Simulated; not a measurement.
Geometry (Å), basis cc-pVTZ:
```xyz
3

N      0.00000     0.00000    -1.20501
N      0.00000     0.00000    -0.06984
O      0.00000     0.00000     1.11549
```

Output of a run of the program:

```
WARN dft: RAYON_NUM_THREADS=1 ignored (pool sized by the plan → 1); use --threads N
Functional definition: PBE
integrals: 0.04 GiB planned
554 factors; integrals over basis functions are off by at most 8.4e-4 eV
mean field: 0.21 GiB planned
mean field evaluation 1: about -5005.8027 eV, gradient 3.3e1 eV
mean field evaluation 2: about -5005.7949 eV, gradient 3.3e1 eV
mean field evaluation 4: about -5002.0014 eV, gradient 4.1e1 eV
mean field evaluation 8: about -5009.3167 eV, gradient 9.7e-2 eV
mean field evaluation 16: about -5009.3157 eV, gradient 9.7e-5 eV
mean field evaluation 32: about -5009.3157 eV, gradient 1.5e-6 eV
mean field -5009.31569270 eV, -184.0889562705 hartree, gradient 1.5e-6 eV, S^2 0.758511; 2 other end points of the search recorded, 0 dependent functions left out
3 core orbitals not correlated
reference -4987.41279036 eV, -183.2840394559 hartree; 8, 7 occupied and 79, 80 virtual orbitals, 554 factors
Total energy: -5011.70740258 eV, -184.1768499876 hartree
```

Problem. Write an input that produces this run.

Solution. Several could match; the one computed here: 
Input:
```yaml
crystal:
  periodic: [false, false, false]
  atoms:
    - {symbol: N, position_ang: [-0.00000000, -0.00000000, -1.20500663]}
    - {symbol: N, position_ang: [-0.00000000, -0.00000000, -0.06983899]}
    - {symbol: O, position_ang: [0.00000000, 0.00000000, 1.11548992]}
basis:
  gaussian:
    orbitals: cc-pVTZ
hamiltonian:
  xc: pbe
total_charge: 1
magnetization: {spin_polarized: true, initial_magnetization: 1}
correlation: {method: rpa, electrons: outside_noble_gas}
```
